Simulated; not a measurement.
hcp Co, treated with r²SCAN (plane waves, PAW).

Settings: plane-wave cutoff 500 eV, 36×36×18 k mesh (along the axes of the cell as run), Fermi–Dirac smearing 0.1 eV, spin-polarised with parallel moments, scalar-relativistic PAW data made under PBE.

Cell (relaxed at this level):

Space group P6₃/mmc (No. 194); a = 2.4707 Å, b = 2.4707 Å, c = 4.0227 Å, α = 90.00°, β = 90.00°, γ = 120.00°

```json
[
 {"atom": "Co", "site": "2c", "symmetry": "-6m2", "x": "0.3333", "y": "0.6667", "z": "0.2500"}
]
```

Q: Predict the magnetic moment per atom (the cell's total over its atoms).

A: 
- magnetic moment per atom (the cell's total over its atoms) = 1.75 μB

The run finds no gap.

Note: the magnetic order was assumed, not searched for or taken from measurement.

Moments are spin moments.

Computed values are for the static lattice.

The result took about 16 core-minutes (a rough figure).
